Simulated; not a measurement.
Relaxing SrMg

The calculation used DFT PBE, scalar-relativistic, plane waves, PAW. Cutoff 420 eV, Γ-centred k mesh, Gaussian smearing, no spin polarisation in the final step.

The start puts SrMg on the rock salt structure type (Fm-3m, No. 225), with Sr in place of Na, Mg in place of Cl, at a guessed volume.

```
Sr Mg
1.0
     0.00000    3.33203    3.33203
     3.33203    0.00000    3.33203
     3.33203    3.33203    0.00000
Sr Mg
1 1
Direct
  0.00000 0.00000 0.00000
  0.50000 0.50000 0.50000
```

Steps on the 14×14×14 mesh (2 atoms). 5 of 5 steps are shown, and the free energy counts from the last. Trial steps that were taken back and renewals of the plane-wave basis can be among the rows.

| step | ΔF (meV/atom) | V (Å³/atom) | P (GPa) |
| --- | --- | --- | --- |
| 1 | 52.7 | 36.99 | 3.11 |
| 2 | 7.4 | 40.66 | 1.00 |
| 3 | 0.4 | 42.65 | 0.17 |
| 4 | 0.2 | 43.07 | 0.01 |
| 5 | 0.0 | 43.07 | 0.02 |

A final relaxation ran on a 14×14×14 mesh. The relaxed crystal, Fm-3m (No. 225):

```
Sr Mg
1.0
     0.00000    3.50523    3.50523
     3.50523    0.00000    3.50523
     3.50523    3.50523    0.00000
Sr Mg
1 1
Direct
  0.00000 0.00000 0.00000
  0.50000 0.50000 0.50000
```

```json
{
  "Volume per atom": "43.07 Å³",
  "Density": "2.16 g/cm³",
  "Energy over the elements": "0.22 eV/atom",
  "Gap on the 14×14×14 mesh": "0 eV (a metal)"
}
```

Formation energies are uncorrected and refer to the elements' standard structures at the same level.

The final run used a 14×14×14 mesh on its 2-atom cell and 0.10 eV smearing. The k mesh leaves about 4 meV/atom of noise in metals.

A structure relaxed within its symmetry needn't be a true minimum.

Cost: 3 runs of about 0.96 core-minutes in all, on Arm Neoverse V1 (shared hosts).